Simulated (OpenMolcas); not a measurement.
# A workflow on doublet H2O+

We compute a series of 9 runs (ROHF/pcseg-0, CASSCF(7,6)/pcseg-0, CASPT2(7,6)/pcseg-0, CASPT2[IPEA 0](7,6)/pcseg-0, SC-NEVPT2(7,6)/pcseg-0, PC-NEVPT2(7,6)/pcseg-0, MC-PDFT[tPBE](7,6)/pcseg-0, MRCI(7,6)/pcseg-0, and more) of doublet H2O+. 

Program for the calculation: OpenMolcas 26.06.

**1. The structure to begin with**

H2O+: 3 atoms, total charge +1, spin state doublet. As SMILES of the parent species, `O`. The coordinates come from a PBE0-D4/def2-TZVP relaxation. That shape belongs to the parent species and isn't relaxed for this state.

Bond lengths: O1–H2 0.960 Å, O1–H3 0.960 Å. Angles: H2–O1–H3 105.1°.

**2. A single-point energy at ROHF/pcseg-0 (run 1)**

geom.xyz

```xyz
3

O     -0.302700     0.200200    -0.140600
H      0.466500     0.548400     0.315300
H     -0.163800    -0.748600    -0.174700
```

step1.input

```
>>> EXPORT MOLCAS_PRINT=2

&GATEWAY
  BasLib=$CurrDir
  Coord=geom.xyz
  Basis=pcseg-0
  Group=NoSym

&SEWARD

&SCF
  UHF
  Charge=1
  Spin=2
  PrOrbitals=1 1

&RASSCF
  FileOrb=$Project.UnaOrb
  Spin=2
  Nactel=1 0 0
  Inactive=4
  Ras2=1
  OutOrbitals=Canonical
  OrbListing=Nothing
```

The basis set pcseg-0 is read from a file made from the Basis Set Exchange's data (not shown).

Command:

```
$ export MOLCAS_MEM=1860
$ pymolcas step1.input > step1.log
```

Output:

```text
--- Start Module: gateway ---
[...]
--- Stop Module: gateway /rc=_RC_ALL_IS_WELL_ ---
[...]
      Basis functions           13
[...]
--- Start Module: scf ---
[...]
       Convergence after  13 Iterations
[...]
::    Total SCF energy                                -75.3701771388
[...]
      Total spin, S                                     0.5023011689
[...]
--- Stop Module: scf /rc=_RC_ALL_IS_WELL_ ---
--- Start Module: rasscf ---
[...]
      Number of active orbitals                  1
[...]
      Spin quantum number                      0.5
[...]
      Active orbitals                            1
[...]
      Number of CSFs                             1
[...]
      Number of root(s) required                 1
[...]
      Convergence after  5 iterations
[...]
      printout of CI-coefficients larger than  0.05 for root  1
      energy=     -75.368205
      conf/sym  1     Coeff  Weight
             1  u   1.00000 1.00000
      Natural orbitals and occupation numbers for root  1
      sym 1:   1.000000
      ************************************************************************************************************************
      *                                                    Final results                                                     *
[...]
::    RASSCF root number  1 Total energy:    -75.36820527
[...]
      Total electronic charge=    9.000000
      Total            charge=    1.000000
[...]
      Dipole Moment (debye):
      Origin of the operator (angstrom)=   -0.2519    0.1666   -0.1170
                   X=  2.3355E+00               Y= -1.5446E+00               Z=  1.0848E+00           Total=  3.0029E+00
      Center of Charge (angstrom)
[...]
--- Stop Module: rasscf /rc=_RC_ALL_IS_WELL_ ---
[...]
```

It took 3.6 s on 1 thread of Intel Xeon Platinum 8259CL at 2.50GHz (Skylake/Cascade Lake), shared host; peak memory 0.37 GiB.

**3. The energy at CASSCF(7,6)/pcseg-0 (run 2)**

geom.xyz is that of step 2.

step2.inp

```
* H2O CASSCF
>>> EXPORT MOLCAS_PRINT=2

&GATEWAY
 BasLib=$CurrDir
 Coord=geom.xyz
 Basis=pcseg-0
 Group=NoSym

&SEWARD

&RASSCF
 FileOrb=$CurrDir/step1.RasOrb
 Spin=2
 Nactel=7 0 0
 Inactive=1
 Ras2=6
 OrbListing=Nothing
 OrbAppear=Compact
```

The basis set pcseg-0 is read from a file made from the Basis Set Exchange's data (not shown).

Command:

```
$ export MOLCAS_MEM=1860
$ pymolcas step2.inp > step2.log
```

Output:

```text
--- Start Module: gateway ---
[...]
--- Stop Module: gateway /rc=_RC_ALL_IS_WELL_ ---
--- Start Module: seward ---
[...]
      Basis functions           13
--- Stop Module: seward /rc=_RC_ALL_IS_WELL_ ---
[...]
--- Start Module: rasscf ---
[...]
      Number of active orbitals                  6
[...]
      Spin quantum number                      0.5
[...]
      Active orbitals                            6
[...]
      Number of CSFs                           210
[...]
      Number of root(s) required                 1
[...]
 ###    WARNING: Large orbital rotation.                                     ###
 ###############################################################################
      Molecular orbital   6 of symmetry 1 MO space 2  weight is    0.445890
[...]
      Convergence after 10 iterations
[...]
      printout of CI-coefficients larger than  0.05 for root  1
      energy=     -75.422754
      conf/sym  111111     Coeff  Weight
             1  222u00  -0.98934 0.97879
            32  220u20  -0.06418 0.00412
            44  2uduud   0.06882 0.00474
            61  202u02  -0.07280 0.00530
      Natural orbitals and occupation numbers for root  1
      sym 1:   1.998896   1.978724   1.981987   1.000000   0.019420   0.020973
      ************************************************************************************************************************
      *                                                    Final results                                                     *
[...]
::    RASSCF root number  1 Total energy:    -75.42275401
[...]
      Total electronic charge=    9.000000
      Total            charge=    1.000000
[...]
      Dipole Moment (debye):
      Origin of the operator (angstrom)=   -0.2519    0.1666   -0.1170
                   X=  2.2350E+00               Y= -1.4782E+00               Z=  1.0381E+00           Total=  2.8737E+00
      Center of Charge (angstrom)
[...]
--- Stop Module: rasscf /rc=_RC_ALL_IS_WELL_ ---
[...]
```

It took 3.3 s on 1 thread of Intel Xeon Platinum 8259CL at 2.50GHz (Skylake/Cascade Lake), shared host; peak memory 0.37 GiB.

Runs 3 to 4 aren't shown in full; the table further down has their settings and results.

**4. A single-point energy at SC-NEVPT2(7,6)/pcseg-0 (run 5)**

geom.xyz is that of step 3.

step5.inp

```
&GATEWAY
 BASLIB = $CurrDir
 COORD = geom.xyz
 BASIS = pcseg-0
 GROUP = NoSym

&SEWARD

&RASSCF
 FILEORB = $CurrDir/step2.RasOrb
 SPIN = 2
 NACTEL = 7 0 0
 INACTIVE = 1
 RAS2 = 6
 ORBLISTING = Nothing
 ORBAPPEAR = Compact

&CASPT2
 SC-NEVPT2
 FROZEN = 1
```

The basis set pcseg-0 is read from a file made from the Basis Set Exchange's data (not shown).

Command:

```
$ export MOLCAS_MEM=1860
$ pymolcas step5.inp > step5.log
```

Output:

```text
--- Start Module: gateway ---
[...]
--- Stop Module: gateway /rc=_RC_ALL_IS_WELL_ ---
[...]
      Basis functions           13
[...]
--- Start Module: rasscf ---
[...]
      Number of active orbitals                  6
[...]
      Spin quantum number                      0.5
[...]
      Active orbitals                            6
[...]
      Number of CSFs                           210
[...]
      Number of root(s) required                 1
[...]
      Convergence after  5 iterations
[...]
      printout of CI-coefficients larger than  0.05 for root  1
      energy=     -75.422754
      conf/sym  111111     Coeff  Weight
             1  222u00   0.98934 0.97879
            32  220u20   0.06418 0.00412
            44  2uduud  -0.06882 0.00474
            61  202u02   0.07279 0.00530
      Natural orbitals and occupation numbers for root  1
      sym 1:   1.998897   1.978726   1.981988   1.000000   0.019419   0.020971
      ************************************************************************************************************************
      *                                                    Final results                                                     *
[...]
::    RASSCF root number  1 Total energy:    -75.42275401
[...]
      Total electronic charge=    9.000000
      Total            charge=    1.000000
[...]
      Dipole Moment (debye):
      Origin of the operator (angstrom)=   -0.2519    0.1666   -0.1170
                   X=  2.2350E+00               Y= -1.4782E+00               Z=  1.0381E+00           Total=  2.8737E+00
      Center of Charge (angstrom)
[...]
--- Stop Module: rasscf /rc=_RC_ALL_IS_WELL_ ---
[...]
--- Start Module: caspt2 ---
[...]
 ###    WARNING: User changed nr of frozen orbitals.                         ###
 ###############################################################################
[...]
      E2 (Variational):          -0.0471403104
[...]
      E2 (Variational):          -0.0460402296
      Total energy:             -75.4687942396
[...]
      Reference weight:           0.98981
[...]
::    SC-NEVPT2 Root  1     Total energy:    -75.46879424
[...]
--- Stop Module: caspt2 /rc=_RC_ALL_IS_WELL_ ---
[...]
```

Wall time 3.6 s (1 thread of Intel Xeon Platinum 8259CL at 2.50GHz (Skylake/Cascade Lake), shared host); peak memory 0.37 GiB.

Runs 6 to 8 aren't shown in full; the table further down has their settings and results.

**5. The energy at MRACPF(7,6)/pcseg-0 (run 9)**

geom.xyz is that of step 4.

step9.inp

```
&GATEWAY
BasLib
$CurrDir
Coord
geom.xyz
Basis
pcseg-0
Group
NoSym
&SEWARD
&RASSCF
FileOrb
$CurrDir/step2.RasOrb
Spin
2
Nactel
7 0 0
Inactive
1
Ras2
6
OrbListing
Nothing
OrbAppear
Compact
&MOTRA
LumOrb
Frozen
1
&GUGA
Electrons
7
Spin
2
Inactive
0
Active
6
CIAll
1
&MRCI
ACPF
```

The basis set pcseg-0 is read from a file made from the Basis Set Exchange's data (not shown).

Command:

```
$ export MOLCAS_MEM=1860
$ pymolcas step9.inp > step9.log
```

Output:

```text
--- Start Module: gateway ---
[...]
--- Stop Module: gateway /rc=_RC_ALL_IS_WELL_ ---
[...]
      Basis functions           13
[...]
      Number of active orbitals                  6
[...]
      Spin quantum number                      0.5
[...]
      Active orbitals                            6
[...]
      Number of CSFs                           210
[...]
      Number of root(s) required                 1
[...]
      Convergence after  5 iterations
[...]
      printout of CI-coefficients larger than  0.05 for root  1
      energy=     -75.422754
      conf/sym  111111     Coeff  Weight
             1  222u00   0.98934 0.97879
            32  220u20   0.06418 0.00412
            44  2uduud  -0.06882 0.00474
            61  202u02   0.07279 0.00530
      Natural orbitals and occupation numbers for root  1
      sym 1:   1.998897   1.978726   1.981988   1.000000   0.019419   0.020971
      ************************************************************************************************************************
      *                                                    Final results                                                     *
[...]
::    RASSCF root number  1 Total energy:    -75.42275401
[...]
      Dipole Moment (debye):
      Origin of the operator (angstrom)=   -0.2519    0.1666   -0.1170
                   X=  2.2350E+00               Y= -1.4782E+00               Z=  1.0381E+00           Total=  2.8737E+00
      Center of Charge (angstrom)
[...]
      *** WARNING: Default frozen orbitals is overwritten by user input.
      *** Default values:   1
[...]
--- Start Module: guga ---
[...]
--- Stop Module: guga /rc=_RC_ALL_IS_WELL_ ---
--- Start Module: mrci ---
[...]
       USE THE DEFAULT ACPF G-VALUE GFAC=  0.28571428571428570
[...]
    MR ACPF CALCULATION.
[...]
            REFERENCE CI ENERGY:   -75.42275401
[...]
        ACPF CORRELATION ENERGY:    -0.05341951
                    ACPF ENERGY:   -75.47617352
[...]
      Total electronic charge=    9.000000
      Total            charge=    1.000000
[...]
  ACPF State   1     Total energy:    -75.47617352
[...]
--- Stop Module: mrci /rc=_RC_ALL_IS_WELL_ ---
[...]
```

Wall time 3.9 s (1 thread of Intel Xeon Platinum 8259CL at 2.50GHz (Skylake/Cascade Lake), shared host); peak memory 0.37 GiB.

**6. All runs side by side**

| run | level | active rule | inactive | energy (Eh) | wall time |
| --- | --- | --- | --- | --- | --- |
| 1 | ROHF/pcseg-0 | – | – | -75.368205 | 3.6 s |
| 2 | CASSCF(7,6)/pcseg-0 | full valence | 1 | -75.422754 | 3.3 s |
| 3 | CASPT2(7,6)/pcseg-0 | full valence | 1 | -75.470235 | 3.3 s |
| 4 | CASPT2[IPEA 0](7,6)/pcseg-0 | full valence | 1 | -75.470919 | 3.6 s |
| 5 | SC-NEVPT2(7,6)/pcseg-0 | full valence | 1 | -75.468794 | 3.6 s |
| 6 | PC-NEVPT2(7,6)/pcseg-0 | full valence | 1 | -75.469894 | 4.8 s |
| 7 | MC-PDFT[tPBE](7,6)/pcseg-0 | full valence | 1 | -75.625383 | 4.2 s |
| 8 | MRCI(7,6)/pcseg-0 | full valence | 1 | -75.475642 | 3.9 s |
| 9 | MRACPF(7,6)/pcseg-0 | full valence | 1 | -75.476174 | 3.9 s |

**7. Outcome**

| quantity | value |
| --- | --- |
| run 9, MRACPF(7,6)/pcseg-0: total energy | -75.47617 Eh |

**Reading.** Below the ROHF energy at the same shape and in the same basis (pcseg-0): CASSCF(7,6) -54.5 mEh; CASPT2(7,6) -102.0 mEh; CASPT2[IPEA 0](7,6) -102.7 mEh; SC-NEVPT2(7,6) -100.6 mEh; PC-NEVPT2(7,6) -101.7 mEh; MRCI(7,6) -107.4 mEh. Active-space methods hold only the correlation inside their space unless a perturbation or CI step follows. All runs together took 34 s, the longest 4.8 s.
